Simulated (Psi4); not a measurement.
**One shape, several levels: Si2H6 (SMILES [SiH3][SiH3])**

Aim: a comparison of 3 runs (BLYP/aug-cc-pVDZ, PBE/aug-cc-pVDZ, revPBE/aug-cc-pVDZ) of Si2H6. 

The results are computed with Psi4 1.11.

**1. The molecule**

Si2H6 has 8 atoms, charge 0, and is taken as a singlet. As SMILES, `[SiH3][SiH3]`. The Si1–H5 distance was set to 1.934 Å, away from the relaxed value.

Bond lengths: Si1–Si2 2.338 Å, Si1–H3 1.488 Å, Si1–H4 1.488 Å, Si2–H6 1.488 Å, Si2–H7 1.488 Å, Si2–H8 1.488 Å. Angles: Si1–Si2–H6 110.3°, Si1–Si2–H7 110.3°, Si1–Si2–H8 110.3°, Si2–Si1–H3 110.3°, Si2–Si1–H4 110.3°, H6–Si2–H7 108.7°, H6–Si2–H8 108.7°, H7–Si2–H8 108.7°, H3–Si1–H4 108.7°. A long bond or contact: Si1–H5 1.934 Å.

**2. A single-point energy at BLYP/aug-cc-pVDZ (run 1)**

Contents of job.in:

```
memory 1600 MB

molecule {
  0 1
  Si    -0.080242     0.138019    -1.091003
  Si     0.623758    -0.856581     0.904897
  H      1.094158     0.596019    -1.881003
  H     -0.852642    -0.836081    -1.908003
  H     -1.208000     1.664100    -0.717900
  H      1.399258     0.116419     1.720197
  H      1.488358    -2.032681     0.617897
  H     -0.550742    -1.311381     1.696497
  symmetry c1
  no_reorient
  no_com
}

set {
  puream true
  e_convergence 1e-09
  d_convergence 1e-08
  scf_type pk
  dft_radial_points 99
  dft_spherical_points 590
}

e_tot, wfn = energy("blyp/aug-cc-pVDZ", return_wfn=True)
oeprop(wfn, "DIPOLE", "WIBERG_LOWDIN_INDICES", "QUADRUPOLE", title="BLYP")
```

The run is started by

```sh
$ psi4 -n 1 job.in job.out
```

job.out:

```text
[...]
  Running in c1 symmetry.
[...]
  Nuclear repulsion =   89.313734226831301
[...]
  Multiplicity = 1
[...]
  Nalpha       = 17
  Nbeta        = 17
[...]
    Number of basis functions: 108
[...]
   @RKS iter   1:  -582.38087280216291   -3.85298e-01   3.37893e-03 ADIIS/DIIS
[...]
   @RKS iter  11:  -582.50715489919571   -7.95808e-13   2.63797e-09 DIIS
[...]
    Orbital Energies [Eh]
    ---------------------
    Doubly Occupied:
       1A    -65.518585     2A    -65.500328     3A     -5.082113
       4A     -5.068585     5A     -3.502499     6A     -3.500714
       7A     -3.500689     8A     -3.487672     9A     -3.487356
      10A     -3.487309    11A     -0.512667    12A     -0.450679
      13A     -0.327749    14A     -0.318747    15A     -0.304318
      16A     -0.279838    17A     -0.260819
[...]
  @RKS Final Energy:  -582.50715489919571
   => Energetics <=
    Nuclear Repulsion Energy =             89.3137342268313006
    One-Electron Energy =                -983.1436635006972438
    Two-Electron Energy =                 355.2116826230030711
    DFT Exchange-Correlation Energy =     -43.8889082483328394
    Empirical Dispersion Energy =           0.0000000000000000
    VV10 Nonlocal Energy =                  0.0000000000000000
    Total Energy =                       -582.5071548991957116
[...]
 Multipole Moments:
 ------------------------------------------------------------------------------------
     Multipole            Electronic (a.u.)      Nuclear  (a.u.)        Total (a.u.)
 ------------------------------------------------------------------------------------
 L = 1.  Multiply by 2.5417464519 to convert [e a0] to [Debye]
 Dipole X            :        -16.8064293           16.9690112            0.1625818
 Dipole Y            :         22.1977530          -22.4187149           -0.2209619
 Dipole Z            :          5.8108774           -5.8161972           -0.0053198
 Magnitude           :                                                    0.2743817
 L = 2.  Multiply by 1.3450342976 to convert [e a0^2] to [Debye ang]
 Quadrupole XX       :        -71.9306072           47.8418156          -24.0887916
 Quadrupole XY       :         37.6877697          -37.2129192            0.4748505
[...]
```

It took 47 s on 1 thread of Intel Xeon Platinum 8259CL at 2.50GHz (Skylake/Cascade Lake), shared host; peak memory 0.68 GiB.

**3. The energy at PBE/aug-cc-pVDZ (run 2)**

Contents of h6si2.xyz:

```xyz
8
H6Si2
Si    -0.080242     0.138019    -1.091003
Si     0.623758    -0.856581     0.904897
H      1.094158     0.596019    -1.881003
H     -0.852642    -0.836081    -1.908003
H     -1.208000     1.664100    -0.717900
H      1.399258     0.116419     1.720197
H      1.488358    -2.032681     0.617897
H     -0.550742    -1.311381     1.696497
```

Contents of calc.py:

```python
import psi4

psi4.set_memory(1600000000)
psi4.set_num_threads(1)
psi4.core.set_output_file('h6si2.out', False)

with open('h6si2.xyz') as f:
    atoms = ''.join(f.readlines()[2:])
m = psi4.geometry('0 1\n' + atoms + 'symmetry c1')

psi4.set_options({
    'basis': 'aug-cc-pVDZ',
    'puream': True,
    'e_convergence': 1e-09,
    'd_convergence': 1e-08,
    'scf_type': 'pk',
    'dft_radial_points': 99,
    'dft_spherical_points': 590,
})

energy_value, wavefunction = psi4.energy('pbe', return_wfn=True)
psi4.oeprop(wavefunction, 'DIPOLE', 'QUADRUPOLE', 'MULLIKEN_CHARGES')
print(f'pbe energy: {energy_value:.10f} Eh')
```

The run is started by

```sh
$ python calc.py
```

h6si2.out:

```text
[...]
  Running in c1 symmetry.
[...]
  Nuclear repulsion =   89.313734226831286
[...]
  Multiplicity = 1
[...]
  Nalpha       = 17
  Nbeta        = 17
[...]
    Number of basis functions: 108
[...]
   @RKS iter   1:  -582.09855843300784   -3.71668e-01   3.28391e-03 DIIS/ADIIS
[...]
   @RKS iter  11:  -582.21654149635810   -5.34328e-12   2.69918e-09 DIIS
[...]
  @RKS Final Energy:  -582.21654149635810
   => Energetics <=
    Nuclear Repulsion Energy =             89.3137342268312864
    One-Electron Energy =                -983.3386154849874856
    Two-Electron Energy =                 355.3968345315229840
    DFT Exchange-Correlation Energy =     -43.5884947697247895
    Empirical Dispersion Energy =           0.0000000000000000
    VV10 Nonlocal Energy =                  0.0000000000000000
    Total Energy =                       -582.2165414963581043
[...]
 Multipole Moments:
 ------------------------------------------------------------------------------------
     Multipole            Electronic (a.u.)      Nuclear  (a.u.)        Total (a.u.)
 ------------------------------------------------------------------------------------
 L = 1.  Multiply by 2.5417464519 to convert [e a0] to [Debye]
 Dipole X            :          0.3704658           -0.2199191            0.1505467
 Dipole Y            :         -0.5022310            0.2976243           -0.2046066
 Dipole Z            :         -0.0776333            0.0727008           -0.0049325
 Magnitude           :                                                    0.2540718
 L = 2.  Multiply by 1.3450342976 to convert [e a0^2] to [Debye ang]
 Quadrupole XX       :        -63.3022703           39.3741987          -23.9280716
 Quadrupole XY       :         26.6218311          -26.0259201            0.5959110
[...]
  Mulliken Charges: (a.u.)
   Center  Symbol    Alpha    Beta     Spin     Total
       1    SI     7.39661  7.39661  0.00000 -0.79322
       2    SI     7.53494  7.53494  0.00000 -1.06987
       3     H     0.30852  0.30852  0.00000  0.38296
       4     H     0.30851  0.30851  0.00000  0.38298
       5     H     0.50509  0.50509  0.00000 -0.01019
       6     H     0.31494  0.31494  0.00000  0.37011
       7     H     0.31644  0.31644  0.00000  0.36711
       8     H     0.31495  0.31495  0.00000  0.37010
   Total alpha = 17.00000, Total beta = 17.00000, Total charge =  0.00000
```

On the terminal:

```text
pbe energy: -582.2165414964 Eh
```

Run time: 54 s. Hardware: 1 thread of Intel Xeon Platinum 8259CL at 2.50GHz (Skylake/Cascade Lake), shared host; peak memory 0.68 GiB.

**4. Energy and gradient at revPBE/aug-cc-pVDZ (run 3)**

Contents of job.json:

```json
{
  "schema_name": "qcschema_input",
  "schema_version": 1,
  "molecule": {
    "schema_name": "qcschema_molecule",
    "schema_version": 2,
    "symbols": ["Si", "Si", "H", "H", "H", "H", "H", "H"],
    "geometry": [-0.1516354, 0.26081811, -2.06169687, 1.17873179, -1.61870349, 1.7100075, 2.06765896, 1.12631268, -3.55458051, -1.61125986, -1.57996411, -3.60560311, -2.28278916, 3.14469324, -1.35663438, 2.6442144, 0.22000003, 3.25070121, 2.812589, -3.84121039, 1.1676561, -1.04075155, -2.47815094, 3.2059147],
    "molecular_charge": 0,
    "molecular_multiplicity": 1,
    "fix_symmetry": "c1"
  },
  "driver": "gradient",
  "model": {
    "method": "revpbe",
    "basis": "aug-cc-pVDZ"
  },
  "keywords": {
    "puream": true,
    "e_convergence": 1e-09,
    "d_convergence": 1e-08,
    "scf_type": "pk",
    "dft_radial_points": 99,
    "dft_spherical_points": 590
  }
}
```

The run is started by

```sh
$ psi4 --qcschema job.json -n 1 --memory 1600MB
```

stdout:

```text
[...]
  Running in c1 symmetry.
[...]
  Nuclear repulsion =   89.313734279271912
[...]
  Multiplicity = 1
[...]
  Nalpha       = 17
  Nbeta        = 17
[...]
    Number of basis functions: 108
[...]
   @RKS iter   1:  -582.30806734260898   -3.95196e-01   3.11467e-03 DIIS/ADIIS
[...]
   @RKS iter  11:  -582.41499408410300   -3.18323e-12   2.60556e-09 DIIS
[...]
  @RKS Final Energy:  -582.41499408410300
   => Energetics <=
    Nuclear Repulsion Energy =             89.3137342792719124
    One-Electron Energy =                -983.3293464110381592
    Two-Electron Energy =                 355.4029902888509582
    DFT Exchange-Correlation Energy =     -43.8023722411876975
    Empirical Dispersion Energy =           0.0000000000000000
    VV10 Nonlocal Energy =                  0.0000000000000000
    Total Energy =                       -582.4149940841030002
[...]
 Multipole Moments:
 ------------------------------------------------------------------------------------
     Multipole            Electronic (a.u.)      Nuclear  (a.u.)        Total (a.u.)
 ------------------------------------------------------------------------------------
 L = 1.  Multiply by 2.5417464519 to convert [e a0] to [Debye]
 Dipole X            :          0.3771681           -0.2199191            0.1572489
 Dipole Y            :         -0.5113256            0.2976243           -0.2137013
 Dipole Z            :         -0.0785517            0.0727008           -0.0058508
 Magnitude           :                                                    0.2653859
[...]
  -Total Gradient:
     Atom            X                  Y                   Z
    ------   -----------------  -----------------  -----------------
       1        0.033050538314    -0.044690039094    -0.013921255378
       2        0.001948459961    -0.002625695858    -0.000493204212
       3       -0.004507875542    -0.004360478957     0.004142220302
       4        0.005440738340     0.002956730995     0.004284880501
       5       -0.033257023274     0.044993978935     0.011375181983
       6       -0.003982379571    -0.004798244885    -0.003876310779
       7       -0.004520187763     0.006130759635     0.002240092220
       8        0.005827606543     0.002393202979    -0.003751807451
[...]
```

The result, in JSON:

```text
{
 "driver": "gradient",
 "model": {
  "method": "revpbe",
  "basis": "aug-cc-pVDZ"
 },
 "success": true,
 "return_result": [0.03305053831440323, -0.044690039093851865, -0.013921255377772529, 0.00194845996119479, -0.0026256958583045914, -0.0004932042123891311, -0.0045078755422079675, -0.004360478956603991, 0.004142220301915564, 0.005440738339790724, 0.0029567309954046522, 0.0042848805007971585, -0.0332570232742872, 0.04499397893476831, 0.011375181982910102, -0.003982379571079872, -0.004798244885275929, -0.003876310778712061, -0.004520187763436712, 0.006130759635244176, 0.002240092220234635, 0.005827606542688629, 0.002393202978729289, -0.0037518074505098614],
 "properties": {
  "calcinfo_nbasis": 108,
  "calcinfo_nmo": 108,
  "calcinfo_nalpha": 17,
  "calcinfo_nbeta": 17,
  "calcinfo_natom": 8,
  "nuclear_repulsion_energy": 89.31373427927191,
  "return_energy": -582.414994084103,
  "return_gradient": [0.03305053831440323, -0.044690039093851865, -0.013921255377772529, 0.00194845996119479, -0.0026256958583045914, -0.0004932042123891311, -0.0045078755422079675, -0.004360478956603991, 0.004142220301915564, 0.005440738339790724, 0.0029567309954046522, 0.0042848805007971585, -0.0332570232742872, 0.04499397893476831, 0.011375181982910102, -0.003982379571079872, -0.004798244885275929, -0.003876310778712061, -0.004520187763436712, 0.006130759635244176, 0.002240092220234635, 0.005827606542688629, 0.002393202978729289, -0.0037518074505098614],
  "scf_one_electron_energy": -983.3293464110382,
  "scf_two_electron_energy": 355.40299028885096,
  "scf_xc_energy": -43.8023722411877,
  "scf_dipole_moment": [0.15724893341123525, -0.213701270126744, -0.005850847726823538],
  "scf_total_energy": -582.414994084103,
  "scf_total_gradient": [0.03305053831440323, -0.044690039093851865, -0.013921255377772529, 0.00194845996119479, -0.0026256958583045914, -0.0004932042123891311, -0.0045078755422079675, -0.004360478956603991, 0.004142220301915564, 0.005440738339790724, 0.0029567309954046522, 0.0042848805007971585, -0.0332570232742872, 0.04499397893476831, 0.011375181982910102, -0.003982379571079872, -0.004798244885275929, -0.003876310778712061, -0.004520187763436712, 0.006130759635244176, 0.002240092220234635, 0.005827606542688629, 0.002393202978729289, -0.0037518074505098614],
  "scf_iterations": 11
 }
}
```

Run time: 86 s. Hardware: 1 thread of Intel Xeon Platinum 8259CL at 2.50GHz (Skylake/Cascade Lake), shared host; peak memory 0.68 GiB.

**5. All runs side by side**

| run | level | task | energy (Eh) | dipole moment (D) | HOMO energy (eV) | LUMO energy (eV) | wall time |
| --- | --- | --- | --- | --- | --- | --- | --- |
| 1 | BLYP/aug-cc-pVDZ | energy | -582.507155 | 0.70 | -7.10 | -1.61 | 47 s |
| 2 | PBE/aug-cc-pVDZ | energy | -582.216541 | 0.65 | -7.22 | -1.71 | 54 s |
| 3 | revPBE/aug-cc-pVDZ | gradient | -582.414994 | 0.67 | -7.20 | -1.66 | 86 s |

**6. Summary of results**

```
                       quantity          value
            run 3: total energy  -582.41499 Eh
           run 3: dipole moment         0.67 D
             run 3: HOMO energy       -7.20 eV
             run 3: LUMO energy       -1.66 eV
           run 3: HOMO–LUMO gap        5.54 eV
run 3: largest force on an atom     2.947 eV/Å
```

What this shows: The dipole moment (its size) runs from 0.65 D (PBE/aug-cc-pVDZ) to 0.70 D (BLYP/aug-cc-pVDZ). The HOMO–LUMO gap runs from 5.48 eV (BLYP/aug-cc-pVDZ) to 5.54 eV (revPBE/aug-cc-pVDZ). Totals of different functionals can't be ranked against each other. All runs together took 3.1 min, the longest 86 s.
